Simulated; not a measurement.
Reaction: C2H2 (acetylene, SMILES C#C) → C2H2+ (parent SMILES C#C, doublet) + e-
Each species at its own B3LYP-D3(BJ)/def2-TZVP minimum.

Total energies in hartree. Radicals and triplets start from unrestricted determinants; spin-orbit coupling is neglected. Correlated methods leave the cores frozen. No relativity.

```csv
species,HF/cc-pVTZ,CCSD(T)/cc-pVTZ,HF/cc-pVQZ,CCSD(T)/cc-pVQZ,CCSDT(Q)/cc-pVTZ
"1: C2H2 (acetylene, SMILES C#C)",-76.84990,-77.18733,-76.85493,-77.20914,-77.18856
"2: C2H2+ (parent SMILES C#C, doublet)",-76.49010,-76.77288,-76.49490,-76.79184,-76.77432
```

Question: Work out the adiabatic ionisation energy (0 K, harmonic B3LYP-D3(BJ) zero-point energies) in eV: take Hartree-Fock from cc-pVQZ, extrapolate the CCSD(T) correlation energy as X^-3 (X = 3, 4), and add CCSDT(Q) - CCSD(T) in cc-pVTZ. The further terms named in the bracket sum to -0.00084 hartree. 1 hartree = 27.211 eV.

Answer: 
Species 1: correlation (64·(-0.35421) - 27·(-0.33743))/37 = -0.36645; step -0.00123; E1 = -76.85493 + (-0.36645) + (-0.00123) = -77.22261
Species 2: correlation (64·(-0.29694) - 27·(-0.28278))/37 = -0.30727; step -0.00144; E2 = -76.49490 + (-0.30727) + (-0.00144) = -76.80361
-1·E1 +1·E2 -0.00084 = 0.41816 hartree = 11.38 eV. Measured: 11.40 eV (CCCBDB table in ASE). The composite differs from it by -0.02 eV; core, relativistic and spin-orbit terms are not in it.
